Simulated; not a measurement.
## H₂B–B, singlet: the ladder up to full CI

Geometry: a point of a stretch scan, not a stationary point.

```xyz
4

B     0.0000   -0.0257    0.7372
B     0.0000   -0.0257   -1.0252
H     0.0000    1.6013    1.7280
H     0.0000   -1.0497    1.3608
```

Basis 6-31G. Only valence electrons are correlated (noble-gas cores frozen), which leaves 8 electrons in 20 orbitals. R marks a restricted (for open shells ROHF) determinant, U an unrestricted one. Active spaces: valence = (8e, 10o) chosen from the atoms' valence shells; pair = (2e, 2o) about the gap.

Full CI is exact within this basis and frozen core; it isn't the basis-set limit. The frozen core follows each run's orbitals, which can shift R against U totals by a few meV.

* UHF ⟨S²⟩: 0.990
* T1 diagnostic (RCCSD): 0.0182
* largest doubles amplitude (RCCSD): 0.114

```tsv
level	E − E(full CI) (kJ/mol)	share of correlation (%)	wall time
RHF	366.2	0.00	–
UHF†	307.9	–	–
RMP2	128.8	64.82	–
UMP2†	112.6	–	–
CISD	42.1	88.50	0.79 s
RCCSD	12.5	96.58	–
UCCSD*†	-3.0	–	–
RCCSD(T)	3.6	99.02	0.82 s
UCCSD(T)*†	-16.2	–	7 s
BCCD(T)	3.6	99.02	0.73 s
RCCSDT	0.6	99.82	–
UCCSDT*†	-35.6	–	–
RCCSDT(Q)	0.3	99.93	1.7 s
UCCSDT(Q)*†	-46.5	–	13 s
RCCSDTQ	0.0	99.99	24 s
CASSCF (pair space)	278.1	24.08	–
NEVPT2 (pair space)	95.6	73.89	0.58 s
MRCISD (pair space)	24.1	93.42	–
MRCISD+Q (pair space)	-2.0	100.55	1.1 s
CASSCF (valence space)	76.0	79.25	–
NEVPT2 (valence space)	21.2	94.21	7 s
MRCISD (valence space)	1.8	99.52	–
MRCISD+Q (valence space)	0.4	99.89	12 s
```

An asterisk marks runs whose energy the program itself flagged as in doubt. A dagger marks rows that describe another state than the reference (another or a broken symmetry, a higher spin or other natural occupations), so the difference isn't the method's error.

The correlation energy at full CI, counted from RHF, is -3.796 eV. That run took 2.8 min on 1 thread of Arm Neoverse N1, shared host over 11,765,097 determinants.

Times hold each run's SCF and search for its determinant on a shared host, so for small cases they say little of a method's own cost; they ran on 1 thread of Arm Neoverse N1.

More than 5 meV below full CI, which no variational method can be: MRCISD+Q (pair space).

Unrestricted levels hold only the spin's projection, and here they fall towards a lower state of higher spin.

The full-CI state has the irrep A' of Cs, in the program's axes.

Natural occupations of full CI about the gap: 1.968 1.952 1.883 1.829 0.121 0.098 0.061 0.023 0.020 0.018; effectively unpaired electrons, Σ n²(2−n)², 0.27.
